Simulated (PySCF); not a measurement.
Molecule: `InChI=1S/C4H5NS/c1-4-2-3-5-6-4/h2-3H,1H3`.

Bonds (- single, = double, # triple, : aromatic): C1-C2 1.491 Å, C2:C3 1.375 Å, C3:C4 1.422 Å, C4:N5 1.312 Å, N5:S6 1.658 Å, S6:C2 1.722 Å. C1 carries H7, H8, H9; C3 carries H10; C4 carries H11.

Geometry PBE0-D3(BJ)/def2-SVP throughout; GIAO in PySCF 2.14, gas phase, one conformer, non-relativistic; equivalent atoms averaged; basis pcSseg-2.

**Question.** How do the shifts δ (against TMS, NH3, CS2 at the same level) depend on the functional? (ppm; last column core-seconds on shared hosts with different chips, so compare them loosely)

**Answer.** 
```tsv
functional	kind	C2	C4	C3	C1	N5	S6	H11	H10	H7/H8/H9	core-s
HF	Hartree–Fock	188.8	171.6	124.6	14.4	356.2	401.8	8.52	6.81	2.64	20
LDA	LDA	180.3	167.1	135.0	13.4	355.8	472.5	8.29	7.00	2.66	45
PBE	GGA	174.5	161.8	129.8	15.0	342.6	444.2	8.29	6.94	2.67	73
BLYP	GGA	177.0	162.1	129.3	15.1	347.0	462.2	8.23	6.86	2.69	57
BP86	GGA	174.6	161.5	129.4	15.3	340.6	447.1	8.28	6.92	2.66	53
OPBE	GGA	166.8	156.8	126.0	16.1	326.6	410.7	8.38	7.00	2.65	54
KT2	GGA	164.6	153.2	121.6	14.9	323.6	414.7	8.23	6.86	2.70	61
KT3	GGA	163.4	152.0	120.5	15.7	320.6	407.6	8.25	6.85	2.69	53
B97-D	GGA	170.9	157.8	125.4	15.7	332.3	441.7	8.26	6.86	2.68	52
B3LYP	global hybrid	181.1	165.6	130.2	15.0	353.2	455.7	8.30	6.89	2.66	36
PBE0	global hybrid	179.3	165.8	130.5	15.0	349.6	435.9	8.38	6.97	2.64	36
mPW1PW91	global hybrid	179.8	166.0	130.7	15.2	350.3	437.9	8.37	6.95	2.63	37
WP04	global hybrid	182.9	166.5	130.9	17.2	348.9	451.4	8.17	6.70	2.56	56
B97-2	global hybrid	175.8	162.6	127.8	15.5	341.2	430.7	8.35	6.92	2.64	52
BHandHLYP	global hybrid	185.7	169.2	129.7	14.7	359.4	441.6	8.39	6.90	2.65	47
CAM-B3LYP	range-separated hybrid	186.2	169.7	132.1	14.1	359.0	459.6	8.32	6.92	2.62	66
wB97X-D	range-separated hybrid	183.4	168.2	131.4	14.9	352.2	442.9	8.36	6.95	2.58	63
LC-wPBE	range-separated hybrid	188.7	173.6	135.0	14.5	355.5	439.8	8.36	6.97	2.52	87
```

**Question.** Which nucleus moves most, in ppm?

**Answer.** S6 (aromatic ring sulfur): from 401.8 ppm with HF to 472.5 ppm with LDA. The smallest spread is 0.18 ppm, at H7/H8/H9. Proton shifts span only some 12 ppm, so a few tenths of a ppm matter as much there as several ppm in carbon.
